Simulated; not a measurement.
Reaction: C3H4S (prop-2-yne-1-thiol, SMILES C(#C)CS) → C2H (SMILES [C]#C, doublet) + CH3S (SMILES [CH2]S, doublet) (the C-C bond breaks)
Each species at its own B3LYP-D3(BJ)/def2-TZVP minimum, one conformer.

Wanted: bond dissociation energy (0 K, harmonic B3LYP-D3(BJ) zero-point energies), in kcal/mol. Radicals and triplets start from unrestricted determinants; spin-orbit coupling is neglected. CBS(X,Y): correlation extrapolated as X^-3, Hartree-Fock from the larger set. A bracket is a step between two methods taken in the basis named. Functionals run without relativity, which enters their misses. Double hybrids freeze cores in their MP2 part. 'core' is core correlation in cc-pwCVTZ (1s frozen past Ne), 'X2C' scalar relativity in cc-pVTZ-DK, both at CCSD(T). The UHF reference of C2H ([C]#C, doublet) is spin-contaminated (<S^2> up to 0.36 over the pure value in the sets run).

CCSD(T)/CBS(cc-pV(T+d)Z,cc-pV(Q+d)Z) + [CCSDT(Q) - CCSD(T)]/cc-pV(D+d)Z + core + X2C gives 114.6 kcal/mol.

Task: How far off this value is PBE/def2-TZVPD, in which direction, and which of these levels come nearer: r2SCAN/def2-TZVPD, B3LYP/def2-TZVPD, PBE0/def2-TZVPD, wB97M-V/def2-TZVPD, B2PLYP/def2-TZVPD, CCSD(T)/CBS(cc-pV(T+d)Z,cc-pV(Q+d)Z) + core + X2C?

Result: PBE gives 113.8 kcal/mol, 0.8 kcal/mol below it. Differences of the others: r2SCAN/def2-TZVPD -6.4; B3LYP/def2-TZVPD -3.9; PBE0/def2-TZVPD -1.0; wB97M-V/def2-TZVPD 3.1; B2PLYP/def2-TZVPD -0.6; CCSD(T)/CBS(cc-pV(T+d)Z,cc-pV(Q+d)Z) + core + X2C 0.9 kcal/mol. Nearer than PBE: B2PLYP/def2-TZVPD.
